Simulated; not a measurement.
CsCl-type TlCl was calculated with PBEsol-D3(BJ) (PAW).

Numerical settings: plane-wave cutoff 520 eV, 10×10×10 k mesh, Fermi–Dirac smearing 0.01 eV, scalar-relativistic PAW data made under PBE.

Cell (relaxed at this level):

Space group Pm-3m (No. 221); a = b = c = 3.706 Å, α = β = γ = 90.00°

```csv
atom,site,symmetry,x,y,z
Tl,1a,m-3m,0.0000,0.0000,0.0000
Cl,1b,m-3m,0.5000,0.5000,0.5000
```

### Question
Give the computed bulk modulus B0, band gap, Γ–Γ gap and pressure derivative B′ of the bulk modulus.

### Answer

* **bulk modulus B0**: 34.9 GPa
* **band gap**: 1.65 eV
* **Γ–Γ gap**: 9.37 eV
* **pressure derivative B′ of the bulk modulus**: 5.2

Spin–orbit coupling is not included; with these elements it can move the gap by several tenths of an eV or more.

The computed numbers hold no vibrational or temperature effects.

Cost on a shared machine: very roughly 21 core-seconds.
